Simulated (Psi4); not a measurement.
# C2H2F2 (SMILES C=C(F)F): MP2/may-cc-pVTZ (density fitting, density fitting for correlation, sweep point 7)

Aim: the energy change on altering one bond length of C2H2F2 at MP2/may-cc-pVTZ (density fitting, density fitting for correlation, sweep point 7), from 2 runs. 

The results are computed with Psi4 1.11.

### Step 1. The structure to begin with

The species is C2H2F2 (6 atoms), meant as a singlet with charge 0. As SMILES, `C=C(F)F`. The coordinates come from a PBE0-D4/def2-TZVP relaxation.

Bond lengths: C1–C2 1.315 Å, C2–F3 1.313 Å, C2–F4 1.313 Å, C1–H5 1.079 Å, C1–H6 1.079 Å. Angles: C1–C2–F3 125.2°, C1–C2–F4 125.2°, F3–C2–F4 109.6°, C2–C1–H5 119.7°, C2–C1–H6 119.7°, H5–C1–H6 120.6°.

### Step 2. The energy at MP2/may-cc-pVTZ (density fitting, density fitting for correlation, sweep point 7)

calc.dat

```
memory 1.6 GB

molecule molecule1 {
  0 1
  C     -0.115900     0.471000    -0.544400
  C      0.105000    -0.394600     0.420100
  F     -0.454900    -0.363600     1.607600
  F      0.919200    -1.422100     0.343000
  H      0.394200     0.360600    -1.488400
  H     -0.805600     1.284800    -0.384200
  symmetry c1
}

set {
  basis may-cc-pVTZ
  puream true
  scf_type df
  num_frozen_docc 4
}

energy('mp2')
print_variables()
```

Run with:

```
$ psi4 calc.dat calc.out -n 1
```

calc.out:

```text
[...]
  Running in c1 symmetry.
[...]
  Nuclear repulsion =  118.253191627133290
[...]
  Multiplicity = 1
[...]
  Nalpha       = 16
  Nbeta        = 16
[...]
    Number of basis functions: 164
[...]
   @DF-RHF iter   1:  -275.74404860136383   -5.89379e-01   2.98071e-03 DIIS/ADIIS
[...]
   @DF-RHF iter  11:  -275.85215655784236   -5.54792e-11   6.46922e-09 DIIS
[...]
    Orbital Energies [Eh]
    ---------------------
    Doubly Occupied:
       1A    -26.349990     2A    -26.349966     3A    -11.427822
       4A    -11.242914     5A     -1.710851     6A     -1.643859
       7A     -1.073742     8A     -0.890654     9A     -0.808187
      10A     -0.767611    11A     -0.754784    12A     -0.692507
      13A     -0.670352    14A     -0.639292    15A     -0.598190
      16A     -0.393746
[...]
  @DF-RHF Final Energy:  -275.85215655784236
   => Energetics <=
    Nuclear Repulsion Energy =            118.2531916271332904
    One-Electron Energy =                -616.1817651856725888
    Two-Electron Energy =                 222.0764170006969778
    Total Energy =                       -275.8521565578423633
[...]
 Multipole Moments:
 ------------------------------------------------------------------------------------
     Multipole            Electronic (a.u.)      Nuclear  (a.u.)        Total (a.u.)
 ------------------------------------------------------------------------------------
 L = 1.  Multiply by 2.5417464519 to convert [e a0] to [Debye]
 Dipole X            :          0.7252385           -0.8221528           -0.0969143
 Dipole Y            :         -2.8416320            3.2212958            0.3796638
 Dipole Z            :          3.1663407           -3.5894198           -0.4230790
 Magnitude           :                                                    0.5766566
[...]
```

Wall time 2.5 s (1 thread of Intel Xeon 6975P-C (Granite Rapids), shared host); peak memory 0.3 GiB.

### Step 3. The distorted shape at the same level

calc.dat

```
memory 1600 mb

molecule m {
  0 1
  C     -0.292623     1.163493    -1.316014
  C      0.105000    -0.394600     0.420100
  F     -0.454900    -0.363600     1.607600
  F      0.919200    -1.422100     0.343000
  H      0.217477     1.053093    -2.260014
  H     -0.982323     1.977293    -1.155814
  symmetry c1
}

set puream true
set scf_type df
set num_frozen_docc 4

e_tot, wfn = energy('mp2/may-cc-pVTZ', return_wfn=True)
```

Run with:

```
$ psi4 -i calc.dat -o calc.out -n 1
```

calc.out:

```text
[...]
  Running in c1 symmetry.
[...]
  Nuclear repulsion =  101.980824269287567
[...]
  Multiplicity = 1
[...]
  Nalpha       = 16
  Nbeta        = 16
[...]
    Number of basis functions: 164
[...]
   @DF-RHF iter   1:  -275.19092519944274   -8.92439e-01   4.48311e-03 DIIS/ADIIS
[...]
   @DF-RHF iter  18:  -275.57064020593270   -2.54715e-10   1.51333e-09 DIIS
[...]
    Orbital Energies [Eh]
    ---------------------
    Doubly Occupied:
       1A    -26.416158     2A    -26.416132     3A    -11.525779
       4A    -11.270364     5A     -1.770591     6A     -1.701974
       7A     -0.991594     8A     -0.863444     9A     -0.856975
      10A     -0.819360    11A     -0.805507    12A     -0.733491
      13A     -0.724186    14A     -0.580126    15A     -0.521230
      16A     -0.296653
[...]
  @DF-RHF Final Energy:  -275.57064020593270
   => Energetics <=
    Nuclear Repulsion Energy =            101.9808242692875666
    One-Electron Energy =                -582.5158031401912240
    Two-Electron Energy =                 204.9643386649709669
    Total Energy =                       -275.5706402059327047
[...]
 Multipole Moments:
 ------------------------------------------------------------------------------------
     Multipole            Electronic (a.u.)      Nuclear  (a.u.)        Total (a.u.)
 ------------------------------------------------------------------------------------
 L = 1.  Multiply by 2.5417464519 to convert [e a0] to [Debye]
 Dipole X            :          1.2460500           -1.1539530            0.0920970
 Dipole Y            :         -4.8829372            4.5214624           -0.3614748
 Dipole Z            :          5.4407818           -5.0381373            0.4026445
 Magnitude           :                                                    0.5488793
[...]
```

It took 2.7 s on 1 thread of Intel Xeon 6975P-C (Granite Rapids), shared host; peak memory 0.3 GiB.

### Step 4. Summary of results

At MP2/may-cc-pVTZ (density fitting, density fitting for correlation, sweep point 7), 4 core orbitals frozen:

| quantity | value |
| --- | --- |
| first shape: total energy | -276.66948 Eh |
| first shape: HOMO energy (Hartree–Fock orbitals) | -10.71 eV |
| first shape: LUMO energy (Hartree–Fock orbitals) | 1.53 eV |
| first shape: HOMO–LUMO gap (Hartree–Fock orbitals) | 12.24 eV |
| first shape: correlation energy (4 core orbitals frozen) | -817.3 mEh |
| distorted shape: total energy | -276.37380 Eh |
| distorted shape: HOMO energy (Hartree–Fock orbitals) | -8.07 eV |
| distorted shape: LUMO energy (Hartree–Fock orbitals) | 1.21 eV |
| distorted shape: HOMO–LUMO gap (Hartree–Fock orbitals) | 9.28 eV |
| distorted shape: correlation energy (4 core orbitals frozen) | -803.2 mEh |
| energy change with the C1–C2 bond stretched from 1.315 to 2.366 Å | 8.046 eV |

**Reading.** One bond (distorted shape) is far stretched, which a spin-restricted single reference describes badly; perturbation theory on it can break down and give far too much correlation. With the C1–C2 bond stretched from 1.315 to 2.366 Å the energy rises by 8.05 eV (186 kcal/mol). The first shape isn't relaxed at this level, so the change isn't measured from a minimum. A restricted reference can't describe the breaking bond well at this length.
